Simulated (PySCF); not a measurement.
One of the candidates below gave these computed data.

- Dipole: 3.96 D [PBE0/pcSseg-1]
- Couplings: largest of the computed one-bond spin–spin couplings (means over like bonds): 13C–1H +176.3, 13C–1H +170.9, 13C–1H +170.2, 13C–13C +92.1, 13C–13C +84.0, 15N–13C -22.7 Hz [B3LYP/pcJ-1]
- Rotational structure: rotational constants A, B, C: 50.602, 5.082, 4.618 GHz [GFN2-xTB]
- NMR, other nuclei: isotropic shieldings of nuclei other than C and H, by class: -53 (1 N) ppm [GIAO PBE0/pcSseg-1]
- 13C NMR: chemical shifts (computed TMS as zero) by class: 146.5 (1 C), 122.2 (1 C), 115.7 (1 C) ppm [GIAO PBE0/pcSseg-1]
- 1H NMR: chemical shifts (computed TMS as zero) by class: 6.56 (1 H), 6.37 (1 H), 5.77 (1 H) ppm [GIAO PBE0/pcSseg-1]

Electronic properties: PySCF, gas phase, density fitting. Levels stand in brackets. Geometry: GFN2-xTB; no solvent, vibrations or thermal averaging. Each NMR value is the plain mean over a class of atoms that symmetry, rotation or inversion makes alike.

Problem. Which candidate is it?
A. `CC(C)C` (C4H10)
B. `C=CC#N` (C3H3N)
C. `[C-]#[N+]C=C` (C3H3N)
D. `CNC` (C2H7N)

Solution. B. It is `C=CC#N`. Numbering: `[CH2:1]=[CH:2][C:3]#[N:4]`. Its formula, C3H3N, gives 3 degrees of unsaturation: 0 rings and 3 π bonds in the structure found. 3 carbons fall into 3 classes; from least to most shielded: terminal =CH2 carbon [C1] (146.5 ppm), nitrile carbon [C3] (122.2 ppm), alkene CH carbon [C2] (115.7 ppm). Hydrogen classes from least to most shielded: 1 H on a terminal =CH2 carbon, C1 (6.56 ppm), 1 H on a terminal =CH2 carbon, C1 (6.37 ppm), 1 H on an alkene CH carbon, C2 (5.77 ppm). The other shieldings belong to: -53 ppm, nitrile nitrogen [N4]. The couplings run between: +176.3 Hz, alkene CH carbon [C2] and its hydrogen; +170.9 Hz, terminal =CH2 carbon [C1] and its hydrogen; +170.2 Hz, terminal =CH2 carbon [C1] and its hydrogen; +92.1 Hz, alkene CH carbon [C2] and nitrile carbon [C3]; +84.0 Hz, terminal =CH2 carbon [C1] and alkene CH carbon [C2]; -22.7 Hz, nitrile nitrogen [N4] and nitrile carbon [C3]. The optimised geometry has point group Cs and is an asymmetric top.

The others, at the same levels:
- `[C-]#[N+]C=C` fails: its computed 13C shifts are 196.6 (1 C), 129.2 (1 C), 126.2 (1 C) ppm, 1H shifts are 6.11 (1 H), 6.00 (1 H), 5.66 (1 H) ppm and smallest rotational constant is 4.989 GHz (against 4.618 GHz).
- `CNC` (dimethylamine) fails: it has 7 hydrogens where the 1H data count 3; its computed 13C shifts are 41.8 (2 C) ppm, 1H shifts are 2.50 (6 H), -0.36 (1 H) ppm and rotational constant A is 34.820 GHz (against 50.602 GHz).
- `CC(C)C` fails: it has 10 hydrogens where the 1H data count 3; its computed 13C shifts are 27.6 (1 C), 26.6 (3 C) ppm and 1H shifts are 1.61 (1 H), 0.96 (9 H) ppm.

Timing: 6 timed runs behind this (inputs of 7 to 14 atoms) took 3.4 to 11 s of wall time each (median 6.9 s), on one thread (processor not recorded). Of these: PBE0/pcSseg-1 NMR shielding (4 runs, 7 to 14 atoms), 3.4 to 11 s each; B3LYP/pcJ-1 indirect spin-spin coupling (7 atoms), 8.1 s. This isn't a like-for-like benchmark.
